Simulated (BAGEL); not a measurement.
# C3H7F (2-fluoropropane): levels of theory compared

Wanted: a comparison of 6 runs (HF/STO-3G, HF/3-21G, HF/def2-SVP, B3LYP/6-31G*, PBE0/def2-SVP, CIS/6-31G**) of C3H7F (2-fluoropropane). 

Program for the calculation: BAGEL 1.2.2.

### Step 1. Starting point

C3H7F: 11 atoms, total charge 0, spin state singlet. As SMILES, `CC(C)F`. The shape is that of a PBE0-D4/def2-TZVP optimisation.

Bond lengths: C1–C2 1.508 Å, C2–C3 1.508 Å, C2–F4 1.396 Å, C1–H5 1.091 Å, C1–H6 1.092 Å, C1–H7 1.092 Å, C2–H8 1.096 Å, C3–H9 1.092 Å, C3–H10 1.091 Å, C3–H11 1.092 Å. Some angles: C1–C2–C3 113.9°, C1–C2–F4 108.3°, C3–C2–F4 108.3°, C1–C2–H8 110.1°, C3–C2–H8 110.1°, F4–C2–H8 105.9°, C2–C1–H5 110.6°, C2–C1–H6 110.3°, C2–C1–H7 110.4°, C2–C3–H9 110.4°.

### Step 2. A single-point energy at HF/STO-3G (run 1)

The input, input.json:

```json
{ "bagel": [

{
  "title": "molecule",
  "basis": "sto-3g",
  "df_basis": "qzvpp-jkfit",
  "angstrom": true,
  "geometry": [
    { "atom": "C", "xyz": [      -0.234500,       1.045100,      -0.703000 ] },
    { "atom": "C", "xyz": [      -0.479600,      -0.306600,      -0.081300 ] },
    { "atom": "C", "xyz": [       0.626400,      -0.766200,       0.834700 ] },
    { "atom": "F", "xyz": [      -0.614100,      -1.242400,      -1.108400 ] },
    { "atom": "H", "xyz": [      -1.041900,       1.303400,      -1.390000 ] },
    { "atom": "H", "xyz": [      -0.180600,       1.814100,       0.071000 ] },
    { "atom": "H", "xyz": [       0.707700,       1.043900,      -1.256000 ] },
    { "atom": "H", "xyz": [      -1.436600,      -0.307200,       0.453700 ] },
    { "atom": "H", "xyz": [       1.578500,      -0.788700,       0.299400 ] },
    { "atom": "H", "xyz": [       0.417300,      -1.766700,       1.216600 ] },
    { "atom": "H", "xyz": [       0.722800,      -0.085600,       1.683800 ] }
  ]
},

{
  "title": "hf",
  "df": false
},

{
  "title": "print",
  "file": "orbitals.molden",
  "orbitals": true
}

]}
```

On the command line:

```
BAGEL_NUM_THREADS=1 BAGEL input.json > input.out
```

Standard output:

```text
* using 1 threads per process

  ===============================================================
  ===============================================================

  *** Geometry ***

  { "atom" : "C", "xyz" : [     -0.443141,      1.974953,     -1.328477 ] },
  { "atom" : "C", "xyz" : [     -0.906313,     -0.579390,     -0.153635 ] },
  { "atom" : "C", "xyz" : [      1.183724,     -1.447908,      1.577354 ] },
[... 7 lines of this table left out ...]
  { "atom" : "H", "xyz" : [      1.365894,     -0.161761,      3.181921 ] },

  Number of auxiliary basis functions:      428

  Since a DF basis is specified, we compute 2- and 3-index integrals:
    o Being stored without compression. Storage requirement is 0.002 GB

  Number of basis functions:       27
  Number of electrons      :       34

    * METHOD: MOLECULE                             0.19

  *** RHF ***

  === Nuclear Repulsion ===
   133.0585992146

      * DIIS with orbital gradients will be used.

  === RHF iteration (sto-3g) ===
      0       -214.05607625          0.02919880           0.08
      1       -214.31655422          0.00687514           0.07
      2       -214.33406903          0.00102490           0.07
[... 7 lines of this table left out ...]
     10       -214.33449356          0.00000000           0.06
    * SCF iteration converged.

    * Permanent dipole moment:
           (   -0.084563,    -0.341531,    -0.355014) a.u.

    * METHOD: HF                                   0.92

    * METHOD: PRINT                                0.00

  ===============================================================
```

It took 1.4 s on 1 thread of AMD EPYC 7R13 (Zen 3), shared host; peak memory 0.079 GiB.

### Step 3. A single-point energy at HF/3-21G (run 2)

The input, input.json:

```json
{ "bagel": [

{
  "title": "molecule",
  "basis": "3-21g",
  "df_basis": "qzvpp-jkfit",
  "angstrom": "true",
  "geometry": [
    { "atom": "C", "xyz": [   -0.234500,    1.045100,   -0.703000 ] },
    { "atom": "C", "xyz": [   -0.479600,   -0.306600,   -0.081300 ] },
    { "atom": "C", "xyz": [    0.626400,   -0.766200,    0.834700 ] },
    { "atom": "F", "xyz": [   -0.614100,   -1.242400,   -1.108400 ] },
    { "atom": "H", "xyz": [   -1.041900,    1.303400,   -1.390000 ] },
    { "atom": "H", "xyz": [   -0.180600,    1.814100,    0.071000 ] },
    { "atom": "H", "xyz": [    0.707700,    1.043900,   -1.256000 ] },
    { "atom": "H", "xyz": [   -1.436600,   -0.307200,    0.453700 ] },
    { "atom": "H", "xyz": [    1.578500,   -0.788700,    0.299400 ] },
    { "atom": "H", "xyz": [    0.417300,   -1.766700,    1.216600 ] },
    { "atom": "H", "xyz": [    0.722800,   -0.085600,    1.683800 ] }
  ]
},
{ "title": "hf", "df": "false" },
{ "title": "print", "file": "orbitals.molden", "orbitals": "true" }

]}
```

On the command line:

```
BAGEL_NUM_THREADS=1 BAGEL input.json > input.out
```

Standard output:

```text
* using 1 threads per process

  ===============================================================
  ===============================================================

  *** Geometry ***

  { "atom" : "C", "xyz" : [     -0.443141,      1.974953,     -1.328477 ] },
  { "atom" : "C", "xyz" : [     -0.906313,     -0.579390,     -0.153635 ] },
  { "atom" : "C", "xyz" : [      1.183724,     -1.447908,      1.577354 ] },
[... 7 lines of this table left out ...]
  { "atom" : "H", "xyz" : [      1.365894,     -0.161761,      3.181921 ] },

  Number of auxiliary basis functions:      428

  Since a DF basis is specified, we compute 2- and 3-index integrals:
    o Being stored without compression. Storage requirement is 0.009 GB

  Number of basis functions:       50
  Number of electrons      :       34

    * METHOD: MOLECULE                             0.13

  *** RHF ***

  === Nuclear Repulsion ===
   133.0585992146

      * DIIS with orbital gradients will be used.

  === RHF iteration (3-21g) ===
      0       -204.75211158          0.05043874           0.08
      1       -214.98984974          0.06728209           0.08
      2       -215.77793140          0.02606816           0.07
[... 10 lines of this table left out ...]
     13       -215.93504912          0.00000001           0.06
    * SCF iteration converged.

    * Permanent dipole moment:
           (   -0.129742,    -0.577647,    -0.607870) a.u.

    * METHOD: HF                                   1.04

    * METHOD: PRINT                                0.01

  ===============================================================
```

It took 1.4 s on 1 thread of AMD EPYC 7R13 (Zen 3), shared host; peak memory 0.079 GiB.

Run 3 isn't shown in full; the table further down has it.

### Step 4. The energy at B3LYP/6-31G(d) (density fitting with qzvpp-jkfit, spherical functions) (run 4)

The input, dft.json:

```json
{ "bagel": [

{
  "title": "molecule",
  "basis": "6-31gs.json",
  "df_basis": "qzvpp-jkfit",
  "angstrom": true,
  "geometry": [
    { "atom": "C", "xyz": [      -0.234500,       1.045100,      -0.703000 ] },
    { "atom": "C", "xyz": [      -0.479600,      -0.306600,      -0.081300 ] },
    { "atom": "C", "xyz": [       0.626400,      -0.766200,       0.834700 ] },
    { "atom": "F", "xyz": [      -0.614100,      -1.242400,      -1.108400 ] },
    { "atom": "H", "xyz": [      -1.041900,       1.303400,      -1.390000 ] },
    { "atom": "H", "xyz": [      -0.180600,       1.814100,       0.071000 ] },
    { "atom": "H", "xyz": [       0.707700,       1.043900,      -1.256000 ] },
    { "atom": "H", "xyz": [      -1.436600,      -0.307200,       0.453700 ] },
    { "atom": "H", "xyz": [       1.578500,      -0.788700,       0.299400 ] },
    { "atom": "H", "xyz": [       0.417300,      -1.766700,       1.216600 ] },
    { "atom": "H", "xyz": [       0.722800,      -0.085600,       1.683800 ] }
  ]
},

{
  "title": "ks",
  "xc_func": "b3lyp"
},

{
  "title": "print",
  "file": "orbitals.molden",
  "orbitals": true
}

]}
```

The basis set 6-31G* is read from a file made from the Basis Set Exchange's data (not shown).

On the command line:

```
BAGEL_NUM_THREADS=1 BAGEL dft.json > dft.out
```

Standard output:

```text
* using 1 threads per process

  ===============================================================
  ===============================================================

  *** Geometry ***

  { "atom" : "C", "xyz" : [     -0.443141,      1.974953,     -1.328477 ] },
  { "atom" : "C", "xyz" : [     -0.906313,     -0.579390,     -0.153635 ] },
  { "atom" : "C", "xyz" : [      1.183724,     -1.447908,      1.577354 ] },
[... 7 lines of this table left out ...]
  { "atom" : "H", "xyz" : [      1.365894,     -0.161761,      3.181921 ] },

  Number of auxiliary basis functions:      428

  Since a DF basis is specified, we compute 2- and 3-index integrals:
    o Being stored without compression. Storage requirement is 0.017 GB

  Number of basis functions:       70
  Number of electrons      :       34

    * METHOD: MOLECULE                             0.18

  *** Kohn-Sham DFT ***

    * Removing 21448 points whose weight is below 1.00e-10
    * Grid points: 142518

  === Nuclear Repulsion ===
   133.0585992146

       - DIIS with orbital gradients will be used.

  === KS iteration (b3lyp / 6-31gs.json) ===
      0       -186.92767965          0.18829878           0.53
      1       -173.33144975          0.12628020           0.54
      2       -147.07388853          0.21807224           0.47
[... 24 lines of this table left out ...]
     27       -218.37453646          0.00000000           0.47
    * SCF iteration converged.

    * Permanent dipole moment:
           (   -0.108781,    -0.451656,    -0.471202) a.u.

    * METHOD: KS                                  14.99

    * METHOD: PRINT                                0.02

  ===============================================================
```

It took 16 s on 1 thread of AMD EPYC 7R13 (Zen 3), shared host; peak memory 0.45 GiB.

Run 5 isn't shown in full; the table further down has it.

### Step 5. The excited states at CIS/6-31G(d,p) (density fitting with svp-jkfit, spherical functions) (run 6)

The input, input.json:

```json
{ "bagel": [

{
  "title": "molecule",
  "basis": "6-31gss.json",
  "df_basis": "svp-jkfit",
  "angstrom": "false",
  "geometry": [
    { "atom": "C", "xyz": [ -0.44314078,  1.97495277, -1.32847747 ] },
    { "atom": "C", "xyz": [ -0.90631265, -0.57939003, -0.15363473 ] },
    { "atom": "C", "xyz": [  1.18372444, -1.44790816,  1.57735440 ] },
    { "atom": "F", "xyz": [ -1.16048081, -2.34779574, -2.09457244 ] },
    { "atom": "H", "xyz": [ -1.96890565,  2.46306903, -2.62671931 ] },
    { "atom": "H", "xyz": [ -0.34128454,  3.42815216,  0.13417055 ] },
    { "atom": "H", "xyz": [  1.33735918,  1.97268510, -2.37349601 ] },
    { "atom": "H", "xyz": [ -2.71478055, -0.58052387,  0.85736874 ] },
    { "atom": "H", "xyz": [  2.98293269, -1.49042699,  0.56578400 ] },
    { "atom": "H", "xyz": [  0.78858271, -3.33857914,  2.29904080 ] },
    { "atom": "H", "xyz": [  1.36589404, -0.16176056,  3.18192085 ] }
  ]
},
{
  "title": "hf"
},
{
  "title": "cis",
  "nstate": 2
}

]}
```

The basis set 6-31G** is read from a file made from the Basis Set Exchange's data (not shown).

On the command line:

```
BAGEL_NUM_THREADS=1 BAGEL input.json > input.out
```

Standard output:

```text
* using 1 threads per process

  ===============================================================
  ===============================================================

  *** Geometry ***

  { "atom" : "C", "xyz" : [     -0.443141,      1.974953,     -1.328477 ] },
  { "atom" : "C", "xyz" : [     -0.906313,     -0.579390,     -0.153635 ] },
  { "atom" : "C", "xyz" : [      1.183724,     -1.447908,      1.577354 ] },
[... 7 lines of this table left out ...]
  { "atom" : "H", "xyz" : [      1.365894,     -0.161761,      3.181921 ] },

[... 23 lines left out ...]
    * SCF iteration converged.
[... 1 line left out ...]
    * Permanent dipole moment:
           (   -0.121286,    -0.539285,    -0.567419) a.u.

    * METHOD: HF                                   1.03

  === CIS iteration ===

        0     0     0.49278596     0.00238821      0.02
        0     1     0.49423211     0.00229037      0.00

[... 43 lines of this table left out ...]
       15     1     0.45664058     0.00000076      0.00

    * CIS converged

    * Permanent dipole moment: Transition 0 -> 0
           (    0.273799,     0.023679,    -0.125678) a.u.

    * Permanent dipole moment: Transition 0 -> 1
           (   -0.019131,     0.038652,    -0.032533) a.u.

    * METHOD: CIS                                  0.76

  ===============================================================
```

It took 2.3 s on 1 thread of AMD EPYC 7R13 (Zen 3), shared host; peak memory 0.11 GiB.

The roots found:

| excited state | energy (eV) | strength |
| --- | --- | --- |
| 1 | 12.353 | 0.0553 |
| 2 | 12.426 | 0.0018 |

### Step 6. The series

| run | level | integral approximation | task | number of roots | energy (Eh) | dipole moment (D) | HOMO energy (eV) | LUMO energy (eV) | wall time |
| --- | --- | --- | --- | --- | --- | --- | --- | --- | --- |
| 1 | HF/STO-3G | none | energy | – | -214.334494 | 1.27 | -10.69 | 14.69 | 1.4 s |
| 2 | HF/3-21G | none | energy | – | -215.935049 | 2.16 | -12.83 | 7.11 | 1.4 s |
| 3 | HF/def2-SVP | none | energy | – | -216.957525 | 2.16 | -13.14 | 4.70 | 11 s |
| 4 | B3LYP/6-31G* (density fitting with qzvpp-jkfit, spherical functions) | qzvpp-jkfit | energy | – | -218.374536 | 1.68 | -8.57 | 2.56 | 16 s |
| 5 | PBE0/def2-SVP (density fitting with qzvpp-jkfit) | qzvpp-jkfit | energy | – | -217.972988 | 1.84 | -9.02 | 1.88 | 15 s |
| 6 | CIS/6-31G** (density fitting with svp-jkfit, spherical functions) | svp-jkfit | excited | 2 | -217.128475 | – | – | – | 2.3 s |

### Step 7. Outcome

| quantity | value |
| --- | --- |
| run 6: ground-state or mean-field energy | -217.12847 Eh |
| run 6: lowest excitation energy | 12.35 eV |

**Reading.** Among the runs that give it from their own density at one geometry, the dipole moment runs from 1.27 D (HF/STO-3G) to 2.16 D (HF/def2-SVP). Basis or surroundings differ between these two runs. Among the runs that give it from their own density at one geometry, the HOMO–LUMO gap runs from 10.90 eV (PBE0/def2-SVP) to 25.38 eV (HF/STO-3G). Totals of different functionals can't be ranked against each other. All runs together took 46 s, the longest 16 s.
